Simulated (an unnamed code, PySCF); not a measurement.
Molecule: CH2N (charge 0, doublet). It need not be the lowest isomer of its formula. SMILES: [CH2][N]
Coordinates optimised at B3LYP-D3(BJ)/def2-TZVP (unnamed code):
```
C
N 1 1.2376
H 1 1.0983 2 121.58
H 1 1.0983 3 116.84 2 -180.00
```
Charge 0, spin multiplicity 2.
Markedly spin-contaminated UHF reference, which strains HF, MP2 and, less, CCSD(T): [CH2][N].

Quantity: enthalpy of formation at 298 K (from the atomisation energy, B3LYP-D3(BJ)/def2-TZVP harmonic zero-point and thermal terms from PySCF, and the atoms' enthalpies of formation in the G2/97 table; no spin-orbit terms, and no core term in the frozen-core levels), in kcal/mol. Cores are frozen in the correlated levels unless marked. Open shells are spin-unrestricted. Spin-orbit coupling is left out. Non-relativistic unless marked X2C. FCI takes restricted orbitals. The coupled-cluster limit lacks core correlation, which all-electron functionals hold. CBS(X,Y): correlation extrapolated as X^-3; Hartree-Fock from the larger set.

```
level                         program  enthalpy of formation at 298 K (kcal/mol)
---------------------  --------------  -----------------------------------------
HF/cc-pVTZ                    unnamed                                      165.9
TPSS-D4/def2-TZVPD      PySCF + dftd4                                       48.9
r2SCANh-D4/def2-TZVPD  unnamed + dftd4                                       59.1
r2SCAN0-D4/def2-TZVPD  unnamed + dftd4                                       64.4
```

Question: Estimate the value at CCSD(T)/CBS(def2-TZVPPD,def2-QZVPPD) as computed with the unnamed code.

Answer: 59.3 kcal/mol
